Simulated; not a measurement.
# Relaxing Li₃Sn

Method: DFT PBE, scalar-relativistic, plane waves, PAW. Cutoff 420 eV, Γ-centred k mesh, Gaussian smearing, no spin polarisation in the final step.

The start puts Li₃Sn on the A15 structure type (Pm-3n, No. 223), with Sn in place of Si, Li in place of Cr, at a guessed volume.

```xyz
8
Lattice="5.2266 0.0000 0.0000 0.0000 5.2266 0.0000 0.0000 0.0000 5.2266" Properties=species:S:1:pos:R:3 pbc="T T T"
Li    0.0000    2.6133    1.3066
Li    0.0000    2.6133    3.9199
Li    1.3066    0.0000    2.6133
Li    3.9199    0.0000    2.6133
Li    2.6133    3.9199    0.0000
Li    2.6133    1.3066    0.0000
Sn    0.0000    0.0000    0.0000
Sn    2.6133    2.6133    2.6133
```

Cell and atoms relax at zero pressure; the relaxation can't lower the symmetry of the start.

The zero of energy is the elements' standard structures at the same level; no fitted shifts are applied.

What does it relax into?

It keeps Pm-3n (No. 223). The result has the A15 structure. Conventional cell: a = 5.279 Å. Around Li lie 2 Li at 2.64 Å, 4 Sn at 2.95 Å and 8 Li at 3.23 Å; around Sn lie 12 Li at 2.95 Å.

```xyz
8
Lattice="5.2785 0.0000 0.0000 0.0000 5.2785 0.0000 0.0000 0.0000 5.2785" Properties=species:S:1:pos:R:3 pbc="T T T"
Li    0.0000    2.6393    1.3196
Li    0.0000    2.6393    3.9589
Li    1.3196    0.0000    2.6393
Li    3.9589    0.0000    2.6393
Li    2.6393    3.9589    0.0000
Li    2.6393    1.3196    0.0000
Sn    0.0000    0.0000    0.0000
Sn    2.6393    2.6393    2.6393
```

What are its volume, energy, density and gap?

The volume per atom is 18.38 Å³ and the density is 3.15 g/cm³. The energy over the elements is -0.33 eV/atom and the gap on the 8×8×8 mesh is 0 eV (a metal).

The final run used a 8×8×8 mesh on its 8-atom cell and 0.10 eV smearing. The k mesh leaves about 4 meV/atom of noise in metals. A later test with randomly moved atoms lowered the energy by 18 meV/atom on a coarse mesh, so it isn't stable against such moves and is likely a saddle point held by symmetry. The steps took of the order of 40 core-seconds in all.

Cost: 5 runs of about 4.2 core-minutes in all, on Arm Neoverse V1 (shared hosts).